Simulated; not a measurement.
We consider MgSiN₂ (Pna2₁, No. 33), described by PBEsol (plane waves, PAW).

Numerical settings: plane-wave cutoff 520 eV, 6×6×8 k mesh (along the axes of the cell as run), Fermi–Dirac smearing 0.01 eV, scalar-relativistic PAW data made under PBE.

Cell (relaxed at this level):

```xyz
16
Lattice="5.2766 0.0000 0.0000 0.0000 6.4716 0.0000 0.0000 0.0000 4.9939" Properties=species:S:1:pos:R:3 pbc="T T T"
Si     3.0087     2.4238    -0.0027
Si     2.2678     4.0479     2.4942
Si     4.9061     5.6596     2.4942
Si     0.3704     0.8120    -0.0027
Mg     3.0818     5.6772     4.9328
Mg     2.1947     0.7944     2.4358
Mg     4.8330     2.4414     2.4358
Mg     0.4436     4.0302     4.9328
N      3.2128     5.4655     2.0467
N      2.0638     1.0061     4.5436
N      4.7021     2.2297     4.5436
N      0.5745     4.2419     2.0467
N      2.8933     2.6169     1.7327
N      2.3832     3.8547     4.2297
N      5.0215     5.8527     4.2297
N      0.2551     0.6189     1.7327
```

Q: What does this level give for the band gap?

A: 
- band gap: 4.04 eV (on the SCF k mesh)

Static lattice: no zero-point or thermal effects.

It cost very roughly 8 core-minutes of CPU time.

The program is an electronic-structure code.
